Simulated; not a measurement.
Geometry optimisation, UKS B3LYP-D4/STO-3G.

Input:

```yaml
crystal:
  periodic: [false, false, false]
  atoms:
    - { symbol: C, position_ang: [-1.0895, 0.3675, 0.7072] }
    - { symbol: C, position_ang: [0.1293, 0.0428, -0.0208] }
    - { symbol: "N", position_ang: [1.3292, 0.0778, 0.7694] }
    - { symbol: C, position_ang: [0.1159, -0.91, -1.1723] }
    - { symbol: S, position_ang: [0.3696, 0.7116, -1.6136] }
    - { symbol: H, position_ang: [-1.3226, -0.2748, 1.5139] }
    - { symbol: H, position_ang: [-1.0403, 1.421, 1.1274] }
    - { symbol: H, position_ang: [-1.9769, 0.4046, 0.032] }
    - { symbol: H, position_ang: [2.1704, 0.0192, 0.2015] }
    - { symbol: H, position_ang: [1.4621, 0.9979, 1.2362] }
    - { symbol: H, position_ang: [-0.9404, -1.2975, -1.44] }
    - { symbol: H, position_ang: [0.8703, -1.6153, -1.3068] }
magnetization:
  spin_polarized: true
basis:
  gaussian: { orbitals: STO-3G }
hamiltonian:
  xc: b3lyp
  dispersion: d4
relax:
  f_tol: 0.02
  max_steps: 40
```

Launched with:

```bash
$ dft run input.yaml --threads 1 --pin off --max-ram 2048MiB --backend cpu --events-out ev --progress --plain --runs-dir out
```

**Question.** Where does it end, and by what steps?

**Answer.** The forces met the threshold. Limits of this set-up: minimal basis. After 6 steps the energy has fallen by 1.085 eV; S5 moved furthest, 0.20 Å.

| step | energy less start (eV) | largest force component (eV/Å) | accepted |
| --- | --- | --- | --- |
| 0 | 0.0000 | 4.844 | yes |
| 1 | -0.9671 | 1.615 | yes |
| 2 | -0.9793 | 1.206 | yes |
| 3 | -1.0814 | 0.171 | yes |
| 4 | -1.0844 | 0.064 | yes |
| 5 | -1.0847 | 0.027 | yes |
| 6 | -1.0847 | 0.013 | yes |

```xyz
12
Properties=species:S:1:pos:R:3
C -1.137 0.441 0.718
C 0.154 0.114 -0.075
N 1.335 0.033 0.841
C 0.084 -0.915 -1.203
S 0.318 0.791 -1.785
H -1.295 -0.316 1.503
H -1.057 1.429 1.200
H -2.009 0.449 0.047
H 2.188 -0.073 0.221
H 1.454 1.001 1.255
H -0.886 -1.398 -1.391
H 0.930 -1.612 -1.297
```

Whether the end is a true minimum wasn't checked by a vibrational analysis.

Run time: 24 s on 1 CPU thread of a shared host.
